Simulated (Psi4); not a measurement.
# C3H7N (azetidine): SCAN/def2-TZVP (density fitting with def2-universal-jkfit, sweep point 3)

Aim: the vertical ionisation energy of C3H7N (azetidine) at SCAN/def2-TZVP (density fitting with def2-universal-jkfit, sweep point 3), from 2 runs. The job is set up through a Python script.

Program for the calculation: Psi4 1.11.

6 further runs of the same task are left out: 5 that didn't finish, 1 set aside as unsound or not needed.

**1. The system as given**

The species is C3H7N (11 atoms), meant as a singlet with charge 0. SMILES: `C1CNC1`. The shape is that of a PBE0-D4/def2-TZVP optimisation.

Bond lengths: C1–C2 1.537 Å, C2–N3 1.472 Å, C1–C4 1.537 Å, N3–C4 1.472 Å, C1–H5 1.090 Å, C1–H6 1.089 Å, C2–H7 1.099 Å, C2–H8 1.093 Å, N3–H9 1.012 Å, C4–H10 1.099 Å, C4–H11 1.093 Å. Some angles: C1–C2–N3 88.6°, C2–C1–C4 85.6°, C2–N3–C4 90.4°, C1–C4–N3 88.6°, C1–C2–H7 111.6°, C1–C2–H8 118.0°, N3–C2–H7 114.1°, N3–C2–H8 114.8°, C2–C1–H5 112.1°, C2–C1–H6 117.8°.

**2. A single-point energy at SCAN/def2-TZVP (density fitting with def2-universal-jkfit, sweep point 3)**

calc.py reads:

```python
import psi4

psi4.set_memory(1600000000)
psi4.set_num_threads(1)
psi4.core.set_output_file('output.dat', False)

mol = psi4.geometry("""
C     -0.695400     0.475810    -0.497970
C     -0.594330    -0.329730     0.806540
N      0.647910    -0.931170     0.296130
C      0.802540     0.175340    -0.661540
H     -1.300640    -0.032390    -1.248690
H     -0.999030     1.519150    -0.427920
H     -0.450250     0.325550     1.676690
H     -1.391130    -1.043390     1.031510
H      1.395250    -1.041810     0.969150
H      1.423960     1.003210    -0.293070
H      1.161100    -0.120580    -1.650830
symmetry c1
""")

psi4.set_options({
    'basis': 'def2-TZVP',
    'puream': True,
    'scf_type': 'df',
    'dft_radial_points': 99,
    'dft_spherical_points': 590,
    'df_basis_scf': 'def2-universal-jkfit',
})

E = psi4.energy('scan')
print('E =', round(E, 9))
```

Launch:

```console
$ python calc.py
```

output.dat, shortened:

```text
[...]
  Running in c1 symmetry.
[...]
  Nuclear repulsion =  129.351746507173658
[...]
  Multiplicity = 1
[...]
  Nalpha       = 16
  Nbeta        = 16
[...]
    Number of basis functions: 166
[...]
   @DF-RKS iter   1:  -172.67519940744671    1.51716e-01   6.26229e-03 ADIIS/DIIS
[...]
   @DF-RKS iter   9:  -173.22001746639589   -3.87903e-08   5.14217e-07 DIIS
[...]
    Orbital Energies [Eh]
    ---------------------
    Doubly Occupied:
       1A    -14.133103     2A    -10.053115     3A    -10.053114
       4A    -10.028373     5A     -0.891461     6A     -0.682660
       7A     -0.634285     8A     -0.522328     9A     -0.483272
      10A     -0.447746    11A     -0.372812    12A     -0.354634
      13A     -0.332951    14A     -0.303273    15A     -0.291062
      16A     -0.195797
[...]
  @DF-RKS Final Energy:  -173.22001746639589
   => Energetics <=
    Nuclear Repulsion Energy =            129.3517465071736581
    One-Electron Energy =                -488.7020782622528259
    Two-Electron Energy =                 211.9143644529345067
    DFT Exchange-Correlation Energy =     -25.7840501642511910
    Empirical Dispersion Energy =           0.0000000000000000
    VV10 Nonlocal Energy =                  0.0000000000000000
    Total Energy =                       -173.2200174663958876
[...]
 Multipole Moments:
 ------------------------------------------------------------------------------------
     Multipole            Electronic (a.u.)      Nuclear  (a.u.)        Total (a.u.)
 ------------------------------------------------------------------------------------
 L = 1.  Multiply by 2.5417464519 to convert [e a0] to [Debye]
 Dipole X            :          0.5742284           -0.5048609            0.0693675
 Dipole Y            :         -1.1340951            1.5592607            0.4251656
 Dipole Z            :          0.1562158            0.0560613            0.2122771
 Magnitude           :                                                    0.4802491
[...]
```

Standard output:

```text
E = -173.220017466
```

Run time: 3.3 min. Hardware: 1 thread of AMD EPYC 7R43 (Zen 3), shared host; peak memory 1.3 GiB.

**3. The doublet cation**

calc.py, as its differences from that of step 2:

```diff
@@ -4,5 +4,6 @@
 psi4.set_num_threads(1)
-psi4.core.set_output_file('output.dat', False)
+psi4.set_output_file('output.dat', False)
 
-mol = psi4.geometry("""
+m = psi4.geometry("""
+1 2
 C     -0.695400     0.475810    -0.497970
@@ -23,2 +24,3 @@
     'basis': 'def2-TZVP',
+    'reference': 'uks',
     'puream': True,
@@ -28,5 +30,6 @@
     'df_basis_scf': 'def2-universal-jkfit',
+    'maxiter': 100,
 })
 
-E = psi4.energy('scan')
-print('E =', round(E, 9))
+e = psi4.energy('scan')
+print(f'scan energy: {e:.10f} Eh')
```

Launch:

```console
$ python calc.py
```

output.dat, shortened:

```text
[...]
  Running in c1 symmetry.
[...]
  Nuclear repulsion =  129.351746507173658
[...]
  Multiplicity = 2
[...]
  Nalpha       = 16
  Nbeta        = 15
[...]
    Number of basis functions: 166
[...]
   @DF-UKS iter   1:  -172.57582573763804    2.51089e-01   4.90474e-03 ADIIS/DIIS
[...]
   @DF-UKS iter  11:  -172.90297856423896   -2.65829e-08   2.61320e-07 DIIS
[...]
   @S^2 Observed:                7.562398546E-01
[...]
    Orbital Energies [Eh]
    ---------------------
    Alpha Occupied:
       1A    -14.502119     2A    -10.303050     3A    -10.303048
       4A    -10.245450     5A     -1.195070     6A     -0.945881
       7A     -0.889858     8A     -0.764893     9A     -0.752952
      10A     -0.706691    11A     -0.652693    12A     -0.601728
      13A     -0.584174    14A     -0.552915    15A     -0.528864
      16A     -0.513301
    Alpha Virtual:
      17A     -0.174299    18A     -0.142752    19A     -0.123223
      20A     -0.117477    21A     -0.066623    22A     -0.062510
      23A     -0.051102    24A     -0.046579    25A     -0.028845
[...]
  @DF-UKS Final Energy:  -172.90297856423896
   => Energetics <=
    Nuclear Repulsion Energy =            129.3517465071736581
    One-Electron Energy =                -480.4450900339220993
    Two-Electron Energy =                 203.6516253869504567
    DFT Exchange-Correlation Energy =     -25.4612604244410150
    Empirical Dispersion Energy =           0.0000000000000000
    VV10 Nonlocal Energy =                  0.0000000000000000
    Total Energy =                       -172.9029785642389641
[...]
 Multipole Moments:
 ------------------------------------------------------------------------------------
     Multipole            Electronic (a.u.)      Nuclear  (a.u.)        Total (a.u.)
 ------------------------------------------------------------------------------------
 L = 1.  Multiply by 2.5417464519 to convert [e a0] to [Debye]
 Dipole X            :          0.9844092           -0.5048609            0.4795482
 Dipole Y            :         -1.5655472            1.5592607           -0.0062864
 Dipole Z            :          0.3980589            0.0560613            0.4541202
 Magnitude           :                                                    0.6604780
[...]
```

Standard output:

```text
scan energy: -172.9029785642 Eh
```

It took 6.1 min on 1 thread of AMD EPYC 7R43 (Zen 3), shared host; peak memory 1.3 GiB.

**4. What came out**

Level: SCAN/def2-TZVP (density fitting with def2-universal-jkfit, sweep point 3).

| quantity | value |
| --- | --- |
| singlet C3H7N: total energy | -173.22002 Eh |
| singlet C3H7N: dipole moment | 1.22 D |
| singlet C3H7N: HOMO energy | -5.33 eV |
| singlet C3H7N: LUMO energy | 1.12 eV |
| singlet C3H7N: HOMO–LUMO gap | 6.44 eV |
| doublet cation: total energy | -172.90298 Eh |
| doublet cation: HOMO energy (highest over α and β) | -13.97 eV |
| doublet cation: LUMO energy (lowest over α and β) | -11.76 eV |
| doublet cation: ⟨S²⟩ | 0.756 |
| vertical ionisation energy (to the doublet cation) | 8.627 eV |

The vertical ionisation energy comes to 8.63 eV (199 kcal/mol). The negative HOMO energy of the first species, 5.33 eV, lies 3.30 eV below that difference.
